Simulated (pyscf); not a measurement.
PySCF, gas phase, ωB97X-D3(BJ)/def2-SVP geometries.

Problem. PBE/def2-TZVP puts the barrier of O=V(Cl)(Cl)–Cl + silane (SiH₄) -> O=VH(Cl)–Cl + H₃Si–Cl (four-centre exchange; singlet surface; Cl–V, H–Si broken, H–V, Cl–Si formed) at 23.7 kcal/mol and the reaction energy at +15.4 kcal/mol, from the separated reactants. What do r²SCAN/def2-TZVP, PBE0-D3(BJ)/def2-TZVP, ωB97M-D3(BJ)/def2-TZVP give on the same structures?

Solution. r²SCAN: ΔE‡ = 23.8 kcal/mol, ΔE = +15.4 kcal/mol; PBE0-D3(BJ): ΔE‡ = 21.2 kcal/mol, ΔE = +12.2 kcal/mol; ωB97M-D3(BJ): ΔE‡ = 23.8 kcal/mol, ΔE = +7.7 kcal/mol. PBE's barrier nearly matches those of r²SCAN and ωB97M-D3(BJ) and lies above that of PBE0-D3(BJ). Its reaction energy matches that of r²SCAN and lies within 7.7 kcal/mol of the others. On the product side the descent ends in an adduct with a Cl–V contact, 3.7 kcal/mol under the separated species and 12.7 kcal/mol under the saddle at ωB97X-D3(BJ)/def2-TZVP. What is counted as broken (Cl–V) persists as a longer contact in the product adduct; parting that adduct is a step of its own. At ωB97X-D3(BJ)/def2-TZVP the barrier from the zero used here is 19.5 kcal/mol. One saddle was located; it need not be the lowest between these sides.
